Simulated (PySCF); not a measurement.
Gas-phase reaction: SiF4 + 2 Si2H6 + 2 C4H8 (isobutene) + 2 CHF3 → 5 (CH3)2SiF2

Method: PySCF energies plus ideal-gas RRHO corrections (1 bar). † marks an energy on the PBE0/def2-TZVP geometry and frequencies; other levels use their own. CCSD(T) freezes the core. 6-31G* has spherical d functions here. All species are closed-shell singlets. B3LYP is the form with VWN-RPA correlation. CCSD(T) isn't extrapolated to the basis-set limit. The harmonic model lacks anharmonicity and excited electronic states, which grow with temperature; levels with a mode under 35 cm⁻¹ are left out. Internal rotation in Si2H6, C4H8 (isobutene), (CH3)2SiF2 is treated as a harmonic vibration of one conformer, which makes the entropy rough.

```json
[
 {"level": "B3LYP/6-31G*", "ΔE electronic, kJ": "-1638", "ΔH°(298 K), kJ": "-1571", "ΔS°(298 K), J/K": "-242", "ΔG°(1600 K), kJ": "-1225"},
 {"level": "CCSD(T)/def2-SVP†", "ΔE electronic, kJ": "-1516", "ΔH°(298 K), kJ": "-1454", "ΔS°(298 K), J/K": "-240", "ΔG°(1600 K), kJ": "-1117"},
 {"level": "HF/6-31G*", "ΔE electronic, kJ": "-1644", "ΔH°(298 K), kJ": "-1587", "ΔS°(298 K), J/K": "-240", "ΔG°(1600 K), kJ": "-1254"},
 {"level": "HF/def2-TZVP†", "ΔE electronic, kJ": "-1696", "ΔH°(298 K), kJ": "-1633", "ΔS°(298 K), J/K": "-240", "ΔG°(1600 K), kJ": "-1296"},
 {"level": "LDA/def2-TZVP†", "ΔE electronic, kJ": "-1717", "ΔH°(298 K), kJ": "-1655", "ΔS°(298 K), J/K": "-240", "ΔG°(1600 K), kJ": "-1318"},
 {"level": "ωB97X-V/def2-TZVP†", "ΔE electronic, kJ": "-1746", "ΔH°(298 K), kJ": "-1683", "ΔS°(298 K), J/K": "-240", "ΔG°(1600 K), kJ": "-1346"}
]
```
ΔH° is lowest at ωB97X-V/def2-TZVP† and highest at CCSD(T)/def2-SVP†. No reference value is set beside these.
